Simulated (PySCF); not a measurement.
Stepwise substitution at one centre (C F-H). All species are isolated molecules in the gas phase. Strings in code marks are SMILES.

The four lowest singlet excitations (Tamm–Dancoff). Method: B3LYP-D3(BJ)/def2-TZVP run with PySCF 2.14.0. B3LYP has the VWN-RPA correlation part, as in Gaussian. Excitations are Tamm–Dancoff values on a coarser integration grid. The basis has no diffuse functions, so Rydberg states are missing or too high.

| state | energy (eV) | wavelength (nm) | oscillator strength |
|---|---|---|---|
| S1 | 13.13 | 94 | 0.000 |
| S2 | 13.13 | 94 | 0.000 |
| S3 | 13.13 | 94 | 0.000 |
| S4 | 14.47 | 86 | 0.164 |

**Question.** Identify which member gives these states.
(A) `FCF`
(B) `CF`
(C) `FC(F)F`
(D) `FC(F)(F)F`

**Answer.** D, `FC(F)(F)F`
